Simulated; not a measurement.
One change: `CCOC(O)F` becomes `OC(O)F`.

PBE0-D4/def2-TZVP geometries, multiplicity 1. Each molecule was computed in one conformer, which needn't be the lowest.

```json
{"property": "HOMO energy (PBE/def2-TZVPP) / eV", "`CCOC(O)F`": "-6.62"}
{"property": "size of the dipole moment (PBE/def2-TZVPP) / D", "`CCOC(O)F`": "2.24"}
{"property": "HOMO–LUMO gap (B3LYP/def2-TZVPP) / eV", "`CCOC(O)F`": "8.90"}
{"property": "LUMO energy (B3LYP/def2-TZVPP) / eV", "`CCOC(O)F`": "0.85"}
{"property": "LUMO energy (ωB97M-V/def2-TZVPP) / eV", "`CCOC(O)F`": "2.62"}
{"property": "HOMO energy (B3LYP/def2-TZVPP) / eV", "`CCOC(O)F`": "-8.06"}
```

Task: What does the change do to each property? (An estimate is asked.)

Result: Computed: 
```csv
property,`OC(O)F`,shift
HOMO energy (PBE/def2-TZVPP) / eV,-7.24,-0.62
size of the dipole moment (PBE/def2-TZVPP) / D,2.05,-0.19
HOMO–LUMO gap (B3LYP/def2-TZVPP) / eV,9.31,0.41
LUMO energy (B3LYP/def2-TZVPP) / eV,0.50,-0.35
LUMO energy (ωB97M-V/def2-TZVPP) / eV,2.33,-0.29
HOMO energy (B3LYP/def2-TZVPP) / eV,-8.81,-0.75
```

With PBE0 the HOMO falls by 0.76 eV and the LUMO falls by 0.30 eV, so the gap widens by about 0.46 eV. PBE moves the HOMO by -0.62 eV and ωB97M-V by -0.82 eV. Dipoles are sizes alone; their direction can turn.

B3LYP here is the variant with VWN-RPA as its local correlation; programs differ in this.

Positive LUMOs are unbound, so they and the gaps depend on the basis.

Wall times of runs on species here (7 to 13 atoms): PBE0-D4/def2-TZVPP single point (2 runs), 1.4 to 2.1 s each on 2 threads, plus one NVIDIA H100 GPU for one of the runs; PBE0-D4/def2-TZVP vibrational analysis, 60 s on 2 threads. They ran on AMD EPYC 7R13 or Arm Neoverse V1. The hosts and some GPUs were shared with other jobs. The program was a development build.
